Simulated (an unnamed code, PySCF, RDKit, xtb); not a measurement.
# CH4AlO−: a search for the lowest isomer, part 2 of 2

Given the formula CH4AlO− (charge -1) and nothing else, which arrangement of the atoms is the most stable in the gas at 600 K, and what are its properties?

xtb, the unnamed code and PySCF; isolated molecules. Earlier steps stand in the parts before.

### Step 12. Putting it together

Energies in kcal/mol from c843a; G adds the thermal terms to the CCSD(T)/def2-SVPD + MP2/def2-TZVPPD - MP2/def2-SVPD energy. The columns left of the relaxed level are at the tight-binding geometries.

```tsv
label	SMILES	spin	GFN2-xTB	HF/STO-3G	r2SCAN-D4/def2-SVPD	PBE0-D3(BJ)/def2-SVPD	HF/def2-SVPD	MP2/def2-SVPD	CCSD(T)/def2-SVPD + MP2/def2-TZVPPD - MP2/def2-SVPD	G	share at equilibrium	T1
c843a	[CH3][AlH][O-]	singlet	0.0	0.0	0.0	0.0	0.0	0.0	0.0	0.0	100.0 %	0.023
c669a	[CH2]1[O][AlH2-]1	singlet	17.8	-32.5	20.3	18.8	17.1	27.3	23.5	25.3	< 0.1 %	0.017
c344	[CH][O][AlH3-]	singlet	24.3	-13.0	52.5	48.5	30.4	55.8	48.4	43.4	< 0.1 %	0.018
```

Lowest found: c843a, `[CH3][AlH][O-]`, a singlet of point group Cs. Bond lengths: C1–Al2 2.009 Å, Al2–O3 1.660 Å, C1–H4 1.106 Å, C1–H5 1.106 Å, C1–H6 1.103 Å, Al2–H7 1.643 Å. Angles: C1–Al2–O3 127.2°, C1–Al2–H7 107.4°, O3–Al2–H7 125.4°, Al2–C1–H4 111.2°, Al2–C1–H5 111.2°, Al2–C1–H6 112.9°, H4–C1–H5 105.8°, H4–C1–H6 107.7°, H5–C1–H6 107.7°.

```xyz
7

C     0.0892    0.2718    1.1965
Al   -0.7099    0.0649   -0.6353
O    -2.2664   -0.3745   -1.0071
H     0.4742    1.2971    1.3508
H     0.9572   -0.4002    1.3317
H    -0.6302    0.0580    2.0044
H     0.4669    0.4125   -1.7284
```

### Step 13. Density, orbitals and dipole (PBE0/def2-TZVPD)

Contents of input.yaml:

```yaml
basis:
  gaussian: {orbitals: def2-TZVPD}
crystal:
  periodic: [false, false, false]
  atoms:
    - {symbol: C, position_ang: [0.089203, 0.271833, 1.196453]}
    - {symbol: Al, position_ang: [-0.709862, 0.064939, -0.635299]}
    - {symbol: O, position_ang: [-2.266397, -0.374509, -1.007146]}
    - {symbol: H, position_ang: [0.474231, 1.297121, 1.350797]}
    - {symbol: H, position_ang: [0.957152, -0.400232, 1.331746]}
    - {symbol: H, position_ang: [-0.630225, 0.058009, 2.004370]}
    - {symbol: H, position_ang: [0.466926, 0.412514, -1.728409]}
total_charge: -1
hamiltonian: {xc: {name: PBE0}}
output: {forces: true, orbitals: {seedname: orbitals}}
```

Command:

```console
dft run input.yaml --threads 1 --pin off --max-ram 2610MiB --events-out events.jsonl --progress --plain --runs-dir runs
```

Standard output, cut to the lines that bear on the results:

```text
Warning: RAYON_NUM_THREADS=1 ignored (pool sized by the plan → 1); use --threads N
Functional definition: PBE0
  name "PBE0"
[...]
856 factors; their error is unknown
[...]
mean field -9742.42299040 eV, -358.0274412458 hartree, gradient 3.1e-5 eV, S^2 0.000000; 0 other end points of the search recorded, 0 dependent functions left out
[...]
reference -9742.42303034 eV, -358.0274427133 hartree; 16, 16 occupied and 140, 140 virtual orbitals, 856 factors
Total energy: -9742.42303034 eV, -358.0274427133 hartree
Atom 0 at     0.089203     0.271833     1.196453 Å, force     0.093237     0.023652     0.225910 eV/Å
Atom 1 at    -0.709862     0.064939    -0.635299 Å, force    -0.610725    -0.173207    -0.118807 eV/Å
Atom 2 at    -2.266397    -0.374509    -1.007146 Å, force     0.635711     0.179604     0.156654 eV/Å
Atom 3 at     0.474231     1.297121     1.350797 Å, force    -0.086308    -0.207478    -0.040853 eV/Å
Atom 4 at     0.957152    -0.400232     1.331746 Å, force    -0.182916     0.132014    -0.037296 eV/Å
Atom 5 at    -0.630225     0.058009     2.004370 Å, force     0.153211     0.045882    -0.184394 eV/Å
Atom 6 at     0.466926     0.412514    -1.728409 Å, force    -0.002208    -0.000466    -0.001215 eV/Å
Dipole moment:     0.751114     0.206734     0.653573 e Å
```

Run time: 3.9 s. Hardware: 1 thread of Arm Neoverse V2, shared host.

### Step 14. Frequencies after a tight-binding relaxation (GFN2-xTB)

Contents of start.xyz:

```xyz
7
c843a
C      0.089203     0.271833     1.196453
Al    -0.709862     0.064939    -0.635299
O     -2.266397    -0.374509    -1.007146
H      0.474231     1.297121     1.350797
H      0.957152    -0.400232     1.331746
H     -0.630225     0.058009     2.004370
H      0.466926     0.412514    -1.728409
```

Command:

```console
xtb start.xyz --gfn 2 --ohess tight --chrg -1
```

Standard output, cut to the lines that bear on the results:

```text
* xtb version 6.7.1
[...]
          :  # basis functions                  22          :
[...]
          :  # electrons                        18          :
[...]
          :  Hamiltonian                  GFN2-xTB          :
[...]
          :  net charge                         -1          :
          :  unpaired electrons                  0          :
[...]
   *** convergence criteria satisfied after 13 iterations ***
[...]
   *** GEOMETRY OPTIMIZATION CONVERGED AFTER 9 ITERATIONS ***
[...]
   *** convergence criteria satisfied after 3 iterations ***
[...]
         ::                     SUMMARY                     ::
         :::::::::::::::::::::::::::::::::::::::::::::::::::::
         :: total energy              -9.554397766150 Eh    ::
         :: gradient norm              0.000029131115 Eh/a0 ::
         :: HOMO-LUMO gap              4.982372172706 eV    ::
         ::.................................................::
         :: SCC energy                -9.637922517564 Eh    ::
         :: -> isotropic ES            0.200232486436 Eh    ::
         :: -> anisotropic ES          0.024097775663 Eh    ::
         :: -> anisotropic XC         -0.002972385209 Eh    ::
         :: -> dispersion             -0.003256809420 Eh    ::
         :: repulsion energy           0.083524751413 Eh    ::
         :: add. restraining           0.000000000000 Eh    ::
         :: total charge              -1.000000000000 e     ::
         :::::::::::::::::::::::::::::::::::::::::::::::::::::
[...]
         9        2.0000           -0.1606305              -4.3710 (HOMO)
        10                          0.0224681               0.6114 (LUMO)
[...]
     #   Z          covCN         q      C6AA      α(0)
     1   6          3.590    -0.180    24.769     7.212
     2  13          2.420     0.186   103.023    21.091
     3   8          0.735    -0.648    27.401     7.015
     4   1          0.923    -0.032     3.685     3.002
     5   1          0.923    -0.032     3.686     3.002
     6   1          0.923    -0.032     3.669     2.996
     7   1          0.864    -0.262    17.054     6.468
[...]
          | TOTAL ENERGY               -9.554397766151 Eh   |
          | TOTAL ENTHALPY             -9.505946705066 Eh   |
          | TOTAL FREE ENERGY          -9.539919762846 Eh   |
          | GRADIENT NORM               0.000029162236 Eh/α |
[...]
```

### Step 15. Electronic excitations (TD-B3LYP/def2-SVPD)

An in-house driver calls PySCF's response routines at TD-B3LYP/def2-SVPD; it has no typed input.

Standard output:

```text
coarse grid: 6280 points
cycle   1  E = -357.7007480729  dE =  4.008e-02  |g| = 1.171e+00  |ddm| = 2.798e+00
cycle   2  E = -350.4976356647  dE =  7.203e+00  |g| = 3.243e+00  |ddm| = 1.176e+02
cycle   3  E = -357.8897991043  dE = -7.392e+00  |g| = 6.644e-01  |ddm| = 1.175e+02
cycle   4  E = -357.9884340603  dE = -9.863e-02  |g| = 4.096e-01  |ddm| = 1.029e+00
cycle   5  E = -358.0331322950  dE = -4.470e-02  |g| = 6.625e-02  |ddm| = 5.364e-01
cycle   6  E = -358.0342280750  dE = -1.096e-03  |g| = 2.429e-02  |ddm| = 1.271e-01
cycle   7  E = -358.0343907115  dE = -1.626e-04  |g| = 2.524e-03  |ddm| = 3.750e-02
cycle   8  E = -358.0343921567  dE = -1.445e-06  |g| = 1.381e-03  |ddm| = 5.125e-03
final grid: 55800 points
cycle   9  E = -358.0939383100  dE = -2.707e-06  |g| = 7.089e-03  |ddm| = 2.955e-02
cycle  10  E = -358.0938670133  dE =  7.130e-05  |g| = 1.954e-02  |ddm| = 2.076e-02
cycle  11  E = -358.0939487760  dE = -8.176e-05  |g| = 1.472e-03  |ddm| = 1.590e-02
cycle  12  E = -358.0939493233  dE = -5.473e-07  |g| = 9.227e-05  |ddm| = 1.666e-03
cycle  13  E = -358.0939493260  dE = -2.704e-09  |g| = 2.397e-05  |ddm| = 2.171e-04
cycle  14  E = -358.0939493261  dE = -1.439e-10  |g| = 6.426e-06  |ddm| = 3.980e-05
converged SCF energy = -358.0939493261

Static polarisability (au): isotropic 63.823, principal 55.469 63.761 72.239

Singlet excitations
state   eV       nm        f      main configurations
  1   3.6043    344.0   0.03577   H->L 0.98
  2   3.8943    318.4   0.00016   H->L+1 0.95
  3   3.9877    310.9   0.05094   H-1->L 0.96
  4   4.6403    267.2   0.00005   H->L+2 0.45, H-1->L+1 0.34, H-2->L 0.16
  5   4.7318    262.0   0.01003   H-2->L 0.74, H->L+2 0.24
  6   4.9807    248.9   0.04220   H-1->L+1 0.37, H->L+2 0.27, H->L+3 0.24
  7   5.0682    244.6   0.07097   H->L+3 0.70, H-1->L+1 0.19
  8   5.0793    244.1   0.00047   H-2->L+1 0.98

Triplet excitations (Tamm-Dancoff, eV): 3.4753 3.6702 3.7468
```

The roots found:

```tsv
excited state	energy (eV)	strength
1	3.604	0.0358
2	3.894	0.0002
3	3.988	0.0509
4	4.640	0.0001
5	4.732	0.0100
6	4.981	0.0422
7	5.068	0.0710
8	5.079	0.0005
```

### Step 16. NMR shieldings (GIAO PBE0/pcSseg-1)

An in-house driver calls PySCF's response routines at GIAO PBE0/pcSseg-1; it has no typed input.

Standard output:

```text
coarse grid: 6280 points
cycle   1  E = -357.6101406043  dE =  2.550e-02  |g| = 1.164e+00  |ddm| = 2.260e+00
cycle   2  E = -352.6702762727  dE =  4.940e+00  |g| = 3.375e+00  |ddm| = 1.240e+01
cycle   3  E = -357.8383747891  dE = -5.168e+00  |g| = 4.912e-01  |ddm| = 1.226e+01
cycle   4  E = -357.8880558628  dE = -4.968e-02  |g| = 3.382e-01  |ddm| = 7.334e-01
cycle   5  E = -357.9162421650  dE = -2.819e-02  |g| = 3.110e-02  |ddm| = 2.774e-01
cycle   6  E = -357.9164857552  dE = -2.436e-04  |g| = 1.684e-02  |ddm| = 4.745e-02
cycle   7  E = -357.9165379000  dE = -5.214e-05  |g| = 7.101e-03  |ddm| = 1.259e-02
cycle   8  E = -357.9165480726  dE = -1.017e-05  |g| = 2.120e-03  |ddm| = 6.343e-03
cycle   9  E = -357.9165490476  dE = -9.750e-07  |g| = 1.807e-04  |ddm| = 2.085e-03
final grid: 55800 points
cycle  10  E = -357.9441656490  dE =  5.642e-06  |g| = 1.031e-02  |ddm| = 1.193e-02
cycle  11  E = -357.9440569398  dE =  1.087e-04  |g| = 2.513e-02  |ddm| = 2.716e-02
cycle  12  E = -357.9441861969  dE = -1.293e-04  |g| = 2.211e-03  |ddm| = 2.101e-02
cycle  13  E = -357.9441873496  dE = -1.153e-06  |g| = 2.323e-04  |ddm| = 1.855e-03
cycle  14  E = -357.9441873640  dE = -1.432e-08  |g| = 3.407e-05  |ddm| = 2.678e-04
cycle  15  E = -357.9441873642  dE = -2.573e-10  |g| = 1.012e-05  |ddm| = 3.589e-05
converged SCF energy = -357.9441873642

GIAO shielding tensors (ppm)
atom      isotropic    diamagn.    paramagn.     s11        s22        s33       span
  0 C      188.899     252.016     -63.117    180.759    184.510    201.428     20.669
  1 Al     388.738     796.256    -407.518    240.806    382.288    543.121    302.315
  2 O      -70.606     395.616    -466.221   -417.236      2.748    202.672    619.908
  3 H       32.764      31.570       1.194     29.551     30.185     38.556      9.004
  4 H       32.764      31.869       0.894     29.551     30.186     38.555      9.004
  5 H       32.631      31.295       1.335     29.170     29.740     38.983      9.813
  6 H       26.459      29.492      -3.032     23.003     24.526     31.850      8.846
```

Isotropic shieldings, averaged over atoms that the bond graph makes equivalent (absolute, not shifts):

```tsv
atoms	shielding (ppm)
C1	188.9
Al2	388.7
O3	-70.6
H4, H5, H6	32.72
H7	26.46
```

### Step 17. One electron fewer at the same geometry (PBE0/def2-TZVPD)

input.yaml, as its differences from that of step 13:

```diff
@@ -1,3 +1 @@
-basis:
-  gaussian: {orbitals: def2-TZVPD}
 crystal:
@@ -12,4 +10,5 @@
     - {symbol: H, position_ang: [0.466926, 0.412514, -1.728409]}
-total_charge: -1
+basis:
+  gaussian: {orbitals: def2-TZVPD}
 hamiltonian: {xc: {name: PBE0}}
-output: {forces: true, orbitals: {seedname: orbitals}}
+magnetization: {spin_polarized: true, initial_magnetization: 1}
```

Command:

```console
dft run input.yaml --threads 1 --pin off --max-ram 2610MiB --events-out events.jsonl --progress --plain --runs-dir runs
```

Standard output:

```text
Warning: RAYON_NUM_THREADS=1 ignored (pool sized by the plan → 1); use --threads N
[... 2 set-up lines as earlier in the session ...]
  parameter a = 0.25
  parameter kappa = 0.804
  parameter beta = 0.06672455060314922
  exchange = (1 - a)*pbe_x(kappa = kappa, mu = beta*pi^2/3) + a*exact_x
  correlation = pbe_c(beta = beta)
856 factors; their error is unknown
mean field evaluation 1: about -9722.8853 eV, gradient 6.0e1 eV
mean field evaluation 2: about -9533.4526 eV, gradient 1.3e2 eV
mean field evaluation 4: about -9737.1958 eV, gradient 1.4e1 eV
mean field evaluation 8: about -9739.7167 eV, gradient 4.1e-1 eV
mean field evaluation 16: about -9739.7301 eV, gradient 1.9e-2 eV
mean field evaluation 32: about -9739.7124 eV, gradient 2.1e0 eV
mean field -9739.73012952 eV, -357.9284804336 hartree, gradient 1.6e-5 eV, S^2 0.756304; 4 other end points of the search recorded, 0 dependent functions left out
reference -9739.73016998 eV, -357.9284819205 hartree; 16, 15 occupied and 140, 141 virtual orbitals, 856 factors
Total energy: -9739.73016998 eV, -357.9284819205 hartree
```

Run time: 14 s. Hardware: 1 thread of Arm Neoverse V2, shared host.

Difference from the parent: 2.69 eV.

### Step 18. The triplet at the same geometry (PBE0/def2-TZVPD)

input.yaml, as its differences from that of step 17:

```diff
@@ -11,4 +11,9 @@
 basis:
-  gaussian: {orbitals: def2-TZVPD}
-hamiltonian: {xc: {name: PBE0}}
-magnetization: {spin_polarized: true, initial_magnetization: 1}
+  gaussian:
+    orbitals: def2-TZVPD
+magnetization:
+  spin_polarized: true
+  initial_magnetization: 2
+hamiltonian:
+  xc: {name: PBE0}
+total_charge: -1
```

Command:

```console
dft run input.yaml --threads 1 --pin off --max-ram 2610MiB --events-out events.jsonl --progress --plain --runs-dir runs
```

Standard output, cut to the lines that bear on the results:

```text
Warning: RAYON_NUM_THREADS=1 ignored (pool sized by the plan → 1); use --threads N
[... 7 set-up lines as earlier in the session ...]
856 factors; their error is unknown
mean field evaluation 1: about -9735.7820 eV, gradient 2.4e1 eV
mean field evaluation 2: about -9727.6495 eV, gradient 4.2e1 eV
mean field evaluation 4: about -9738.9586 eV, gradient 3.1e0 eV
mean field evaluation 8: about -9739.0607 eV, gradient 2.6e-1 eV
mean field evaluation 16: about -9739.0739 eV, gradient 3.5e-3 eV
mean field evaluation 32: about -9739.0739 eV, gradient 4.0e-5 eV
mean field evaluation 64: about -9738.4217 eV, gradient 3.4e0 eV
mean field -9739.07388820 eV, -357.9043640100 hartree, gradient 4.7e-6 eV, S^2 2.005583; 8 other end points of the search recorded, 0 dependent functions left out
reference -9739.07392407 eV, -357.9043653281 hartree; 17, 15 occupied and 139, 141 virtual orbitals, 856 factors
Total energy: -9739.07392407 eV, -357.9043653281 hartree
```

It took 30 s on 1 thread of Arm Neoverse V2, shared host.

It lies 3.35 eV above the singlet.

### Step 19. Stability of the closed-shell solution (PBE0/def2-SVP)

Contents of run.py:

```python
from pyscf import gto, dft

mol = gto.M(
    atom=[
    ('C', (0.089203, 0.271833, 1.196453)),
    ('Al', (-0.709862, 0.064939, -0.635299)),
    ('O', (-2.266397, -0.374509, -1.007146)),
    ('H', (0.474231, 1.297121, 1.350797)),
    ('H', (0.957152, -0.400232, 1.331746)),
    ('H', (-0.630225, 0.058009, 2.004370)),
    ('H', (0.466926, 0.412514, -1.728409)),
],
    verbose=3,
    charge=-1,
    max_memory=1860,
    basis='def2-svp',
)

ks = dft.RKS(mol)
ks.xc = 'pbe0'
ks = ks.density_fit(auxbasis='def2-universal-jkfit')
ks.grids.level = 3
ks.max_cycle = 100
ks.kernel()
if not ks.converged:
    ks = ks.newton().run(ks.mo_coeff, ks.mo_occ)

etot = ks.e_tot
print('Final energy', etot)
mo_i, mo_e, stable_i, stable_e = ks.stability(internal=True, external=True, return_status=True)
print('stable: internal', stable_i, 'external', stable_e)
```

Command:

```console
OMP_NUM_THREADS=1 python run.py
```

Standard output:

```text
converged SCF energy = -357.78843510384
Final energy -357.7884351038395
<class 'pyscf.df.df_jk.DFRKS'> wavefunction is stable in the internal stability analysis
<class 'pyscf.df.df_jk.DFRKS'> wavefunction is stable in the real -> complex stability analysis
<class 'pyscf.df.df_jk.DFRKS'> wavefunction is stable in the RHF/RKS -> UHF/UKS stability analysis
stable: internal True external True
```

### Step 20. What came out

This closing draws on all 2 parts.

| quantity | value |
| --- | --- |
| lowest structure found | [CH3][AlH][O-], singlet, Cs |
| next finalist | [CH2]1[O][AlH2-]1, singlet, 25.3 kcal/mol higher in G |
| share at equilibrium, among the finalists | 100.0 % |
| funnel | 26 starts, 17 minima at GFN2-xTB, 8 screening runs, 3 relaxed, 3 ranked |
| harmonic wavenumbers, lowest and highest (PBE0-D3(BJ)/def2-SVPD) | 72 and 3111 cm⁻¹ |
| rotational constants, same geometry | 0.9952, 0.1862, 0.1615 cm⁻¹ |
| HOMO energy (PBE0/def2-TZVPD) | -0.87 eV |
| LUMO energy (PBE0/def2-TZVPD) | 3.64 eV |
| HOMO–LUMO gap (to an unbound level, set by the basis) (PBE0/def2-TZVPD) | 4.50 eV |
| lowest excitation (TD-B3LYP/def2-SVPD) | 3.60 eV (f = 0.036) |
| strongest of the states computed, same level | 5.07 eV (f = 0.071) |
| lowest triplet excitation, same level, Tamm-Dancoff | 3.48 eV |
| vertical detachment energy | 2.69 eV |
| vertical triplet less singlet | +3.35 eV |

In words: The search ends on `[CH3][AlH][O-]`. The margin of 25.3 kcal/mol over the next finalist is beyond the usual error of the last level; it says nothing of structures that weren't ranked. GFN2-xTB, r2SCAN-D4/def2-SVPD, PBE0-D3(BJ)/def2-SVPD, HF/def2-SVPD and MP2/def2-SVPD already put its bonding pattern lowest among the structures in one piece; HF/STO-3G favours the singlet [CH2]1[O][AlH2-]1. A large T1 diagnostic among the finalists warns that one reference determinant may not suffice. It concerns: the winner. In an anion, excitations above the detachment energy lie in the continuum and hang on the basis, so they needn't be bound states. Lowest found is not proven lowest: the search is finite, and each finalist counts with one conformer. Patterns outside the rules of the enumeration were met only by chance.
